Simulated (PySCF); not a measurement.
## C–H bond dissociation enthalpy (kJ/mol), weakest such bond computed

Energies: ωB97X-D3(BJ)/def2-TZVP (PySCF, density fitting, integration grid level 2) on PBE0-D3(BJ)/def2-SVP structures. Enthalpies at 298.15 K use unscaled PBE0-D3(BJ)/def2-SVP harmonic frequencies.

```
                  molecule  value  site or products
    methylamine, CN (CH5N)    380       [CH2]N + H•
       methanol, CO (CH4O)    394       [CH2]O + H•
     C=[CH][GaH2] (C2H5Ga)    405  C=[C][GaH2] + H•
                 CC (C2H6)    418       [CH2]C + H•
           C[SiH3] (CH6Si)    421  [CH2][SiH3] + H•
          methane, C (CH4)    436         CH3• + H•
thiophene, c1ccsc1 (C4H4S)    483    [c]1ccsc1 + H•
```

Gas phase, one low conformer a species, no spin-orbit coupling; the best conformer of a species may have been missed, which can turn small differences round.

---

Level of theory: M06-2X/def2-TZVP single points in PySCF, grid level 3; every species was optimised with PBE0-D3(BJ)/def2-SVP. Enthalpies at 298.15 K use unscaled GFN2-xTB harmonic frequencies. These were taken at the GFN2-xTB minima.

Problem. Rank by C–N bond dissociation enthalpy (kJ/mol), weakest such bond computed, lowest first.
A. `NC(=O)C(F)(F)F` (C2H2F3NO)
B. butyramide, `CCCC(N)=O` (C4H9NO)
C. `CN([SiH3])[SiH3]` (CH9NSi2)
D. `C#CCN[SiH3]` (C3H7NSi)

Solution. D (330), C (377), B (425), A (450).

Sites or products: `C#CCN[SiH3]` (C3H7NSi): `C#C[CH2]` + `[NH][SiH3]`; butyramide: `CCC[C]=O` + NH2•; trifluoroacetamide: NH2• + `O=[C]C(F)(F)F`; `CN([SiH3])[SiH3]` (CH9NSi2): CH3• + `[SiH3][N][SiH3]`.

---

## C–O bond dissociation enthalpy (kJ/mol), weakest such bond computed

Computed at M06-2X/def2-TZVP // PBE0-D3(BJ)/def2-SVP with PySCF (density fitting, grid level 3). Enthalpies at 298.15 K use unscaled PBE0-D3(BJ)/def2-SVP harmonic frequencies.

```
                                   molecule  value   site or products
                              COCF (C2H5FO)    350       CH3• + [O]CF
                          CO[SiH3] (CH6OSi)    397   CH3• + [O][SiH3]
              cyclopropanol, OC1CC1 (C3H6O)    432     OH• + [CH]1CC1
methoxydichloroborane, COB(Cl)Cl (CH3BCl2O)    522  CH3• + [O]B(Cl)Cl
```

Gas phase, one low conformer a species, no spin-orbit coupling; the best conformer of a species may have been missed, which can turn small differences round.

Run times: 15 timed runs behind this (inputs of 5 to 15 atoms) took 5.8 s to 24 min of wall time each (median 5.8 min), on one thread of various AMD EPYC, Arm Neoverse and Intel Xeon processors. The hosts were shared with other jobs, which can slow a run.
